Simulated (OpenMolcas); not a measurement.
# A workflow on [CF3]− (SMILES F[C-](F)F)

We compute a single-point energy (HF/STO-3G), then the energy (CASSCF(2,2)/STO-3G) of [CF3]−. 

The results are computed with OpenMolcas 26.06.

1 further run of the same task is left out (for a known fault of the program).

### 1 The structure to begin with

[CF3]−: 4 atoms, total charge -1, spin state singlet. SMILES: `F[C-](F)F`. Geometry: relaxed at PBE0-D4/def2-TZVPD.

Bond lengths: F1–C2 1.420 Å, C2–F3 1.420 Å, C2–F4 1.420 Å. Angles: F1–C2–F3 100.0°, F1–C2–F4 100.0°, F3–C2–F4 100.0°.

### 2 The energy at HF/STO-3G (run 1)

geom.xyz reads:

```xyz
4

F     -1.222100     0.038800     0.331900
C     -0.066700    -0.100500    -0.481500
F      0.670200    -1.034400     0.293700
F      0.618700     1.096100    -0.144200
```

step1.inp reads:

```
>>> EXPORT MOLCAS_PRINT=2

&GATEWAY
 BasLib=$CurrDir
 Coord=geom.xyz
 Basis=STO-3G
 Group=NoSym

&SEWARD

&SCF
 Charge=-1
 PrOrbitals=1 1
```

The basis set STO-3G is read from a file made from the Basis Set Exchange's data (not shown).

Command:

```
$ export MOLCAS_MEM=1860
$ pymolcas step1.inp > step1.log
```

Log:

```text
--- Start Module: gateway ---
[...]
--- Stop Module: gateway /rc=_RC_ALL_IS_WELL_ ---
--- Start Module: seward ---
[...]
      Basis functions           20
--- Stop Module: seward /rc=_RC_ALL_IS_WELL_ ---
--- Start Module: scf ---
[...]
       Convergence after  11 Iterations
[...]
::    Total SCF energy                               -331.3163497719
[...]
      Total spin, S                                     0.0000000000
[...]
      Total electronic charge=   34.000000
      Total            charge=   -1.000000
[...]
      Dipole Moment (debye):
      Origin of the operator (angstrom)=    0.0068    0.0102    0.0488
                   X=  1.7289E-01               Y=  2.6078E-01               Z=  1.2452E+00           Total=  1.2839E+00
      Center of Charge (angstrom)
[...]
--- Stop Module: scf /rc=_RC_ALL_IS_WELL_ ---
[...]
```

Wall time 1.4 s (1 thread of Arm Neoverse V2, shared host); peak memory 0.37 GiB.

### 3 The energy at CASSCF(2,2)/STO-3G (run 2)

geom.xyz is that of step 2.

step2.inp reads:

```
>>> EXPORT MOLCAS_PRINT=2

&gateway
 baslib=$CurrDir
 coord=geom.xyz
 basis=STO-3G
 group=NoSym

&seward

&rasscf
 fileorb=$CurrDir/step1.ScfOrb
 spin=1
 nactel=2 0 0
 inactive=16
 ras2=2
 orblisting=Nothing
 orbappear=Compact
```

The basis set STO-3G is read from a file made from the Basis Set Exchange's data (not shown).

Command:

```
$ export MOLCAS_MEM=1860
$ pymolcas step2.inp > step2.log
```

Log:

```text
--- Start Module: gateway ---

                                              &GATEWAY

                       available to each process: 1.9 GB of memory, 1 thread

 Basis Set     1 Label: F.STO-3G
 Basis set is read from library:.
 basistype.tbl is not found

 Basis Set     2 Label: C.STO-3G
 Basis set is read from library:.
 basistype.tbl is not found

 Basis Set     3 Label: F.STO-3G
 Basis set is read from library:.
 basistype.tbl is not found

++    Symmetry information:
      ---------------------

                    Character Table for C1

                             E
                    a        1  x, y, xy, Rz, z, xz, Ry, yz, Rx, I
--

++    Basis set information:
      ----------------------

      Basis set label: F.STO-3G.........

      Electronic valence basis set:
      ------------------
      Associated Effective Charge   9.000000 au
      Associated Actual Charge      9.000000 au
      Nuclear Model: Point charge

      Shell  nPrim  nBasis  Cartesian Spherical Contaminant
         s       6       2        X
         p       3       1        X

      Basis set label: C.STO-3G.........

      Electronic valence basis set:
      ------------------
      Associated Effective Charge   6.000000 au
      Associated Actual Charge      6.000000 au
      Nuclear Model: Point charge

[... 179 lines left out ...]
                                         RASSCF iterations: Energy and convergence statistics
[... 17 lines left out ...]
      Note: transformation to natural orbitals
[... 3 lines left out ...]
      energy=    -331.328518
[... 4 lines left out ...]
      Natural orbitals and occupation numbers for root  1
[... 6 lines left out ...]
++    Final optimization conditions:
[... 13 lines left out ...]
      Final state energy(ies):
[... 3 lines left out ...]
      Von Neumann Entropy (Root   1) =  0.08398
[... 7 lines left out ...]
      Mulliken charges per centre
      ---------------------------

                F1      C2      F3      F4
      Total    9.3271  6.0319  9.3163  9.3247

      N-E     -0.3271 -0.0319 -0.3163 -0.3247

      Total electronic charge=   34.000000

      Total            charge=   -1.000000
--

      Expectation values of various properties for root number:  1
      -----------------------------------------------------------

++    Molecular properties:
      ---------------------

      Charge (e):
                      =   -1.0000
      Dipole Moment (debye):
      Origin of the operator (angstrom)=    0.0068    0.0102    0.0488
                   X=  1.8202E-01               Y=  2.5793E-01               Z=  1.2466E+00           Total=  1.2859E+00
      Center of Charge (angstrom)
                     X=   -0.03110313               Y=   -0.04350599               Z=   -0.21071852
      Quadrupole Moment (debye*angstrom):
      Origin of the operator (angstrom)=    0.0068    0.0102    0.0488
                  XX= -2.0918E+01              XY=  1.9121E-02              XZ=  1.6162E-01              YY= -2.0871E+01
                  YZ=  1.7082E-01              ZZ= -1.9936E+01
      In traceless form (debye*angstrom)
                  XX= -5.1466E-01              XY=  2.8682E-02              XZ=  2.4243E-01              YY= -4.4430E-01
                  YZ=  2.5623E-01              ZZ=  9.5895E-01
--

      Average orbitals are written to the RASORB file
      Natural orbitals for root   1 are written to the RASORB.1 file
      Spin density orbitals for root   1 are written to the SPDORB.1 file

--- Stop Module: rasscf /rc=_RC_NOT_CONVERGED_ ---
--- Module rasscf spent 4 seconds ---

.#######################.
.# Convergence problem #.
.#######################.

    Timing: Wall=4.88 User=3.95 System=0.91
```

Run time: 5.1 s. Hardware: 1 thread of Arm Neoverse V2, shared host; peak memory 0.37 GiB.

No converged result was reached.

### 4 Summary of results

```
                                                               quantity                      value
                                         run 1, HF/STO-3G: total energy              -331.31635 Eh
                                          run 1, HF/STO-3G: HOMO energy                    2.70 eV
                                          run 1, HF/STO-3G: LUMO energy                   25.45 eV
run 1, HF/STO-3G: HOMO–LUMO gap (to an unbound level, set by the basis)                   22.74 eV
                                              run 2, CASSCF(2,2)/STO-3G  no result (not converged)
```

In words: The HOMO (run 1, HF/STO-3G) lies at positive energy, 2.70 eV: the electron is unbound at this level or held by a compact basis; values depend on the basis. 1 of the 2 runs did not end normally.
